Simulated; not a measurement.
`C=C(C)CS` and `C=CC(=C)C` differ in one atom or group.

PBE0-D4/def2-TZVP geometries, multiplicity 1. Each molecule was computed in one conformer, which needn't be the lowest.

| property | `C=C(C)CS` |
| --- | --- |
| size of the dipole moment (PBE/def2-TZVPP) / D | 1.12 |
| HOMO–LUMO gap (PBE0/def2-TZVPP) / eV | 6.85 |
| LUMO energy (B3LYP/def2-TZVPP) / eV | -0.24 |
| size of the dipole moment (B3LYP/def2-TZVPP) / D | 1.14 |
| HOMO energy (ωB97M-V/def2-TZVPP) / eV | -9.10 |
| size of the dipole moment (ωB97M-V/def2-TZVPP) / D | 1.14 |

**Question.** What does the change do to each property? (Best estimate.)

**Answer.** The calculation gave: 
| property | `C=CC(=C)C` | shift |
| --- | --- | --- |
| size of the dipole moment (PBE/def2-TZVPP) / D | 0.29 | -0.83 |
| HOMO–LUMO gap (PBE0/def2-TZVPP) / eV | 5.94 | -0.91 |
| LUMO energy (B3LYP/def2-TZVPP) / eV | -0.98 | -0.74 |
| size of the dipole moment (B3LYP/def2-TZVPP) / D | 0.28 | -0.86 |
| HOMO energy (ωB97M-V/def2-TZVPP) / eV | -8.82 | 0.28 |
| size of the dipole moment (ωB97M-V/def2-TZVPP) / D | 0.27 | -0.87 |

With PBE0 the HOMO rises by 0.14 eV and the LUMO falls by 0.76 eV, so the gap narrows by about 0.90 eV. PBE moves the HOMO by -0.12 eV and ωB97M-V by 0.28 eV. Dipoles are sizes alone; their direction can turn.

B3LYP here is the variant with VWN-RPA as its local correlation; programs differ in this.

Positive LUMOs are unbound, so they and the gaps depend on the basis.

Wall times of runs on species here (13 atoms): PBE0-D4/def2-TZVPP single point (2 runs), 2.7 to 2.8 s each; B97M-V/def2-TZVPP single point, 9 s; wB97M-V/def2-TZVPP single point (2 runs), 11 s each; PBE0-D4/def2-TZVP relaxation (2 runs), 20 to 23 s each; PBE0-D4/def2-TZVP vibrational analysis, 2.7 min. They ran on 4 threads of Arm Neoverse V1 or Arm Neoverse V2. The hosts were shared, and the program was a development build.
